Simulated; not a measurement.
**V3S2: from a trial structure to a relaxed crystal**

Method: DFT PBE, scalar-relativistic, plane waves, PAW. Cutoff 420 eV, Γ-centred k mesh, Gaussian smearing, collinear spin, first started from parallel moments.

V3S2 was placed on the A-type sesquioxide structure type (P-3m1, No. 164), with S in place of La, V in place of O, at a guessed volume.

```yaml
crystal:
  lattice:
    - [3.88479, 0.00000, 0.00000]
    - [-1.94240, 3.36433, 0.00000]
    - [0.00000, 0.00000, 6.04411]
  atoms:
    - { symbol: V, position: [0.00000, 0.00000, 0.00000] }
    - { symbol: V, position: [0.33333, 0.66667, 0.64500] }
    - { symbol: V, position: [0.66667, 0.33333, 0.35500] }
    - { symbol: S, position: [0.33333, 0.66667, 0.24500] }
    - { symbol: S, position: [0.66667, 0.33333, 0.75500] }
```

Cell and atoms relax at zero pressure; the relaxation can't lower the symmetry of the start. After a coarse first stage the cell is made exact in the group found at 0.06 Å.

The zero of energy is the elements' standard structures at the same level; no fitted shifts are applied.

Problem. Which crystal results?

Solution. It keeps P-3m1 (No. 164). The result still has the A-type sesquioxide structure. Conventional cell: a = 3.737 Å, c = 5.831 Å. V on Wyckoff site a (1 atom of the primitive cell) has 6 S at 2.54 Å and 6 V at 3.03 Å; around V on Wyckoff site d (2 atoms of the primitive cell) lie 4 S at 2.29–2.36 Å (next V at 2.67 Å); S has 4 V at 2.29–2.36 Å and 3 V at 2.54 Å.

```
V S
1.0
     3.73688    0.00000    0.00000
    -1.86844    3.23623    0.00000
     0.00000    0.00000    5.83130
V S
3 2
Direct
  0.00000 0.00000 0.00000
  0.33333 0.66667 0.63534
  0.66667 0.33333 0.36466
  0.33333 0.66667 0.23099
  0.66667 0.33333 0.76901
```

Problem. What are its volume, energy, gap and moment?

Solution. The volume per atom is 14.10 Å³ and the density is 5.11 g/cm³. The energy over the elements is -0.46 eV/atom and the gap on the 12×12×6 mesh is 0 eV (a metal). The net moment per atom is 0.53 μB and the largest site moment is 1.81 μB.

The final run used a 12×12×6 mesh on its 5-atom cell and 0.10 eV smearing. For metals, differences of a few meV/atom aren't resolved. Symmetry constrained the relaxation, so the result can be a saddle point.

Cost: 3 runs of about 5.8 core-minutes in all, on Arm Neoverse V1 (shared hosts).